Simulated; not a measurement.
The pair A = HF (SMILES F) (first 2 atoms), B = HF (SMILES F); geometry from B3LYP-D3(BJ)/def2-TZVP.
(charge 0, multiplicity 1):
```
atom    x (Å)    y (Å)    z (Å)
----  -------  -------  -------
F     -0.0844   0.7166  -0.1492
H     -0.0478   0.5509   0.7670
F      0.3556  -0.0659   2.4152
H      1.0305  -0.7027   2.4125
```

Correlated levels freeze the cores.

The values were computed with an electronic-structure code (Gaussian basis) for Hartree–Fock, density functionals and correlated methods.

The counterpoise-corrected interaction energy is E(AB) − E(A in the pair's basis) − E(B in the pair's basis). Total energies (hartree):

| level | AB | A in the pair's basis | B in the pair's basis |
|---|---|---|---|
| HF/aug-cc-pVTZ | -200.1268816 | -100.0602411 | -100.0606107 |
| CCSD(T)/aug-cc-pVTZ | -200.7067657 | -100.3497550 | -100.3500541 |
| HF/aug-cc-pVQZ | -200.1417755 | -100.0676477 | -100.0679744 |
| CCSD(T)/aug-cc-pVQZ | -200.7621475 | -100.3773160 | -100.3775143 |

Question: Work out the counterpoise-corrected interaction energy at the basis-set limit: extrapolate the CCSD(T) correlation part as X⁻³, take Hartree–Fock from the larger set.

Answer: 
1. Differences (1 hartree = 627.509 kcal/mol): HF/aug-cc-pVTZ -3.784; CCSD(T)/aug-cc-pVTZ -4.365; HF/aug-cc-pVQZ -3.861; CCSD(T)/aug-cc-pVQZ -4.592.
2. Correlation parts, CCSD(T) less HF: -0.582 in aug-cc-pVTZ (X = 3), -0.730 in aug-cc-pVQZ (X = 4).
3. Limit (4³·(-0.730) − 3³·(-0.582))/(4³ − 3³) = -0.839; with HF/aug-cc-pVQZ it gives -4.700.
Result: -4.70 kcal/mol, against -4.37 at CCSD(T)/aug-cc-pVTZ. It is an estimate of this method's limit, not of the exact value.

The program is a first-principles code.
